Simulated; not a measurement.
A nudged elastic band was laid between two geometries of C4H10S (15 atoms, charge 0, multiplicity 1).

These are results of RKS PBE0-D4/STO-3G, not measurements.

| Property | Result |
| --- | --- |
| movable images | 5 |
| climbing image | yes |
| spring | 5.0 eV/Å² |
| optimiser | quadratic models (default) |
| start path | through a guess of the saddle point |
| force threshold | 0.05 eV/Å |
| iteration limit | 51 |
| end points | relaxed |

Initial state:

```xyz
15
Properties=species:S:1:pos:R:3
C -0.451 1.557 1.083
C 0.513 0.542 0.434
C -0.208 -0.627 -0.302
C 0.834 -1.656 -0.803
S -1.209 -0.090 -1.733
H 0.112 2.318 1.637
H -1.054 2.067 0.321
H -1.130 1.054 1.784
H 1.157 0.109 1.216
H 1.171 1.064 -0.278
H -0.865 -1.133 0.428
H 0.339 -2.509 -1.284
H 1.514 -1.195 -1.531
H 1.434 -2.031 0.037
H -2.179 0.480 -0.979
```

Final state:

```xyz
15
Properties=species:S:1:pos:R:3
C -0.426 1.606 1.019
C 0.524 0.590 0.352
C -0.202 -0.655 -0.240
C 0.842 -1.661 -0.785
S -1.369 -0.253 -1.588
H 0.147 2.428 1.466
H -1.120 2.034 0.285
H -1.014 1.127 1.813
H 1.253 0.237 1.099
H 1.092 1.090 -0.447
H -0.756 -1.146 0.579
H 1.416 -1.215 -1.607
H 1.544 -1.947 0.008
H 0.351 -2.568 -1.159
H -2.303 0.283 -0.767
```

Question: Which bonds break or form, and what moves?

Answer: No bond is made or broken. The dihedral S5–C3–C4–H12 goes from -58 to 62°. The two ends are copies of one structure, up to a mirror image or an exchange of like atoms.

Question: Give the energies along the band, and the barrier.

Answer: The run converged. The highest image is number 3 of 0 to 6, 13.0 kJ/mol above the ends, which have the same energy within 2 meV. A vibrational analysis at the climbing image gives one clearly imaginary mode, 231i cm⁻¹: a first-order saddle point. Limits of this set-up: minimal basis.

```csv
image,path coordinate (Å),energy (kJ/mol),dihedral S5–C3–C4–H12 (°)
0,0.00,0.0,-58
1,0.58,3.2,-39
2,1.16,9.7,-19
3,1.74,13.0,2
4,2.33,9.5,23
5,2.91,3.0,43
6,3.50,0.0,62
```

Question: What is the geometry of the highest image?

Answer: 
```xyz
15
Properties=species:S:1:pos:R:3:forces:R:3
C -0.444 1.586 1.049 0.00 0.00 0.00
C 0.516 0.578 0.384 0.00 0.00 0.00
C -0.203 -0.643 -0.268 0.00 0.00 0.00
C 0.848 -1.671 -0.794 0.00 0.00 0.01
S -1.312 -0.186 -1.646 0.00 0.01 0.00
H 0.124 2.380 1.548 0.00 0.00 0.00
H -1.100 2.054 0.304 0.00 0.00 0.00
H -1.072 1.089 1.799 0.00 0.00 0.00
H 1.212 0.193 1.146 0.00 0.00 0.00
H 1.119 1.092 -0.380 0.00 0.00 0.00
H -0.804 -1.129 0.520 0.00 0.00 0.00
H 0.720 -1.861 -1.867 0.00 0.00 0.00
H 1.868 -1.299 -0.639 0.00 0.00 0.00
H 0.753 -2.629 -0.270 0.00 0.00 0.00
H -2.246 0.395 -0.855 0.00 0.00 0.00
```

Question: What are the harmonic wavenumbers there?

Answer: 231i, 97, 189, 237, 268, 345, 406, 481, 746, 882, 973, 1034, 1098, 1127, 1158, 1215, 1239, 1285, 1394, 1433, 1465, 1533, 1589, 1598, 1677, 1701, 1701, 1702, 1709, 3022, 3362, 3366, 3383, 3397, 3494, 3535, 3535, 3538, 3542 cm⁻¹.

Run time: 4.1 min on 1 thread of Intel(R) Xeon(R) Platinum 8488C (Sapphire Rapids), on a shared host, peak memory 0.14 GiB.
